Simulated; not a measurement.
We consider hcp Be, described by PBE (plane waves, PAW).

A perfect cell of 2 atoms has -185.5326 eV. A cell of 96 sites with one atom taken out, atoms relaxed at the host's volume, has -8811.6129 eV. Energies are extrapolated to zero smearing.

Defect cell: Settings: plane-wave cutoff 500 eV, 4×4×3 k mesh (along the axes of the cell as run), Fermi–Dirac smearing 0.1 eV, cell of 96 sites, scalar-relativistic PAW data made under PBE.

Perfect cell: Run with plane-wave cutoff 500 eV, 16×16×9 k mesh (along the axes of the cell as run), Fermi–Dirac smearing 0.1 eV, scalar-relativistic PAW data made under PBE.

Question: Work out the vacancy formation energy.

Answer: E_f = E(95) − 95 × E_bulk per atom = -8811.6129 − 95 × (-185.5326/2) = 1.19 eV. Before relaxation the value is 1.16 eV. That it is lower comes from the extrapolation to zero smearing: the free energy at the smearing used, which the relaxation minimises, fell from -8811.7128 to -8811.7676 eV.

The cell is finite, so the vacancy feels its images.

Note: energies are extrapolated to zero smearing, and mesh and cell size move such values by some hundredths of an eV or more.
